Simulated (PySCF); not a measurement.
PySCF input (M06-2X/def2-TZVPD):

```python
from pyscf import gto, scf, dft

mol = gto.M(
    atom='''
    C    -0.00000000   -0.00000000   -0.73641303
    N     0.00000000    0.00000000    0.42763309
    H     0.00000000    0.00000000    1.42504654
    ''',
    basis='def2-tzvpd',
    charge=1,
    spin=1,
    symmetry='C2v',
    verbose=4,
)

mf = dft.UKS(mol, xc='m062x').density_fit(auxbasis='def2-universal-jkfit')
mf.grids.level = 4
mf.conv_tol = 1e-9
mf.max_cycle = 100
mf.max_memory = 1500
mf.kernel()
if not mf.converged:
    mf = mf.newton()
    mf.kernel(mf.make_rdm1())
mf.analyze()
```

End of the output:

```
Extra cycle  E= -92.9579093007527  delta_E= 2.21e-11  |g|= 1e-05  |ddm|= 7.95e-06
converged SCF energy = -92.9579093007527  <S^2> = 0.78235539  2S+1 = 2.0320978
**** SCF Summaries ****
Total Energy =                         -92.957909300752732
Nuclear Repulsion Energy =              24.276057179361942
One-electron Energy =                 -168.176750414964772
Two-electron Energy =                   50.942783934850098
Two-electron Coulomb Energy =           63.188339306884806
DFT Exchange-Correlation Energy =      -12.245555372034707
HOMO-LUMO gap [eV] =                     4.093518007106594
Wave-function symmetry = A1
alpha occupancy for each irrep:     A1   A2   B1   B2
                                     5    0    1    1
beta  occupancy for each irrep:     A1   A2   B1   B2
                                     4    0    1    1
**** MO energy ****
alpha MO #1 (A1 #1), energy= -15.1621744701484 occ= 1
alpha MO #2 (A1 #2), energy= -11.0483077966845 occ= 1
alpha MO #3 (A1 #3), energy= -1.41480470788657 occ= 1
alpha MO #4 (A1 #4), energy= -1.07794159845042 occ= 1
alpha MO #5 (A1 #5), energy= -0.863268510963117 occ= 1
alpha MO #6 (B1 #1), energy= -0.80008300504884 occ= 1
alpha MO #7 (B2 #1), energy= -0.80008300504884 occ= 1
alpha MO #8 (B1 #2), energy= -0.296860604591462 occ= 0
alpha MO #9 (B2 #2), energy= -0.296860604591461 occ= 0
alpha MO #10 (A1 #6), energy= -0.167454670869132 occ= 0
alpha MO #11 (A1 #7), energy= -0.140637488656824 occ= 0
alpha MO #12 (A1 #8), energy= -0.0801495621024699 occ= 0
alpha MO #13 (B1 #3), energy= -0.0579171027900661 occ= 0
alpha MO #14 (B2 #3), energy= -0.0579171027900615 occ= 0
alpha MO #15 (A1 #9), energy= 0.00449452306298403 occ= 0
alpha MO #16 (A2 #1), energy= 0.00449458971106225 occ= 0
alpha MO #17 (A1 #10), energy= 0.0149537681196605 occ= 0
alpha MO #18 (B1 #4), energy= 0.0370992216831731 occ= 0
alpha MO #19 (B2 #4), energy= 0.0370992216831764 occ= 0
alpha MO #20 (B1 #5), energy= 0.0718978579159347 occ= 0
alpha MO #21 (B2 #5), energy= 0.0718978579159479 occ= 0
alpha MO #22 (A1 #11), energy= 0.0812534463478372 occ= 0
alpha MO #23 (A1 #12), energy= 0.114937133999604 occ= 0
alpha MO #24 (A1 #13), energy= 0.178534567304684 occ= 0
alpha MO #25 (A1 #14), energy= 0.179682210510648 occ= 0
alpha MO #26 (A2 #2), energy= 0.179682275124504 occ= 0
alpha MO #27 (A1 #15), energy= 0.229826249717171 occ= 0
alpha MO #28 (B1 #6), energy= 0.327053392426493 occ= 0
alpha MO #29 (B2 #6), energy= 0.327053392426493 occ= 0
alpha MO #30 (A1 #16), energy= 0.417579435734154 occ= 0
alpha MO #31 (B1 #7), energy= 0.464209209092663 occ= 0
alpha MO #32 (B2 #7), energy= 0.464209209092707 occ= 0
alpha MO #33 (A1 #17), energy= 0.547661928495687 occ= 0
alpha MO #34 (A1 #18), energy= 0.557541823438958 occ= 0
alpha MO #35 (A2 #3), energy= 0.557542145999544 occ= 0
alpha MO #36 (A1 #19), energy= 0.625995126241239 occ= 0
alpha MO #37 (B1 #8), energy= 0.705622533047068 occ= 0
alpha MO #38 (B2 #8), energy= 0.705622533047069 occ= 0
alpha MO #39 (A1 #20), energy= 0.749415051099497 occ= 0
alpha MO #40 (A1 #21), energy= 1.01055934719017 occ= 0
alpha MO #41 (A1 #22), energy= 1.07437367153873 occ= 0
alpha MO #42 (A2 #4), energy= 1.07437387274763 occ= 0
alpha MO #43 (B1 #9), energy= 1.13962976662142 occ= 0
alpha MO #44 (B2 #9), energy= 1.13962976662142 occ= 0
alpha MO #45 (A1 #23), energy= 1.18694900123786 occ= 0
alpha MO #46 (B1 #10), energy= 1.32171737761349 occ= 0
alpha MO #47 (B2 #10), energy= 1.32171737761349 occ= 0
alpha MO #48 (A1 #24), energy= 1.40149263093614 occ= 0
alpha MO #49 (A1 #25), energy= 1.71287519303557 occ= 0
alpha MO #50 (B1 #11), energy= 1.96267679174527 occ= 0
alpha MO #51 (B2 #11), energy= 1.96267679174528 occ= 0
alpha MO #52 (B1 #12), energy= 2.11315904324962 occ= 0
alpha MO #53 (B2 #12), energy= 2.1131590432496 occ= 0
alpha MO #54 (A1 #26), energy= 2.12862953233824 occ= 0
alpha MO #55 (B1 #13), energy= 2.29916626482325 occ= 0
alpha MO #56 (B2 #13), energy= 2.29916626482325 occ= 0
alpha MO #57 (A1 #27), energy= 2.42160794097341 occ= 0
alpha MO #58 (A2 #5), energy= 2.42160849827492 occ= 0
alpha MO #59 (A1 #28), energy= 2.60025018449601 occ= 0
alpha MO #60 (A1 #29), energy= 2.69235587119849 occ= 0
alpha MO #61 (A2 #6), energy= 2.69236028321518 occ= 0
alpha MO #62 (A1 #30), energy= 2.6985542094734 occ= 0
alpha MO #63 (B1 #14), energy= 2.70654283838418 occ= 0
alpha MO #64 (B2 #14), energy= 2.70654283838419 occ= 0
alpha MO #65 (A1 #31), energy= 3.11215206596493 occ= 0
alpha MO #66 (B1 #15), energy= 3.25167136489971 occ= 0
alpha MO #67 (B2 #15), energy= 3.25167136489971 occ= 0
alpha MO #68 (B1 #16), energy= 3.59380179295668 occ= 0
alpha MO #69 (B2 #16), energy= 3.59380179295668 occ= 0
alpha MO #70 (A1 #32), energy= 3.62479196429158 occ= 0
alpha MO #71 (A1 #33), energy= 4.07813005728526 occ= 0
alpha MO #72 (A2 #7), energy= 4.07813782386418 occ= 0
alpha MO #73 (A1 #34), energy= 4.12183843198584 occ= 0
alpha MO #74 (A1 #35), energy= 4.33587877581167 occ= 0
alpha MO #75 (A2 #8), energy= 4.3358868394223 occ= 0
alpha MO #76 (B1 #17), energy= 4.45965391846958 occ= 0
alpha MO #77 (B2 #17), energy= 4.45965391846958 occ= 0
alpha MO #78 (B1 #18), energy= 5.05603916230586 occ= 0
alpha MO #79 (B2 #18), energy= 5.05603916230586 occ= 0
alpha MO #80 (A1 #36), energy= 5.17244327856002 occ= 0
alpha MO #81 (A1 #37), energy= 6.07346113786646 occ= 0
alpha MO #82 (A1 #38), energy= 21.8498707601611 occ= 0
alpha MO #83 (A1 #39), energy= 32.1214334735609 occ= 0
beta  MO #1 (A1 #1), energy= -15.1633526222433 occ= 1
beta  MO #2 (A1 #2), energy= -11.0270031287261 occ= 1
beta  MO #3 (A1 #3), energy= -1.40380693076565 occ= 1
beta  MO #4 (A1 #4), energy= -1.066651062244 occ= 1
beta  MO #5 (B1 #1), energy= -0.789642484798296 occ= 1
beta  MO #6 (B2 #1), energy= -0.789642484798295 occ= 1
beta  MO #7 (A1 #5), energy= -0.63920847147395 occ= 0
beta  MO #8 (B1 #2), energy= -0.26491439067161 occ= 0
beta  MO #9 (B2 #2), energy= -0.264914390671609 occ= 0
beta  MO #10 (A1 #6), energy= -0.17177311474429 occ= 0
beta  MO #11 (A1 #7), energy= -0.138310812510106 occ= 0
beta  MO #12 (A1 #8), energy= -0.0756866687477569 occ= 0
beta  MO #13 (B1 #3), energy= -0.063244143343156 occ= 0
beta  MO #14 (B2 #3), energy= -0.0632441433431493 occ= 0
beta  MO #15 (A1 #9), energy= -0.0262030725956221 occ= 0
beta  MO #16 (A1 #10), energy= -0.00798007024493537 occ= 0
beta  MO #17 (A2 #1), energy= -0.00798002332534486 occ= 0
beta  MO #18 (B1 #4), energy= 0.0202947551026994 occ= 0
beta  MO #19 (B2 #4), energy= 0.0202947551027026 occ= 0
```
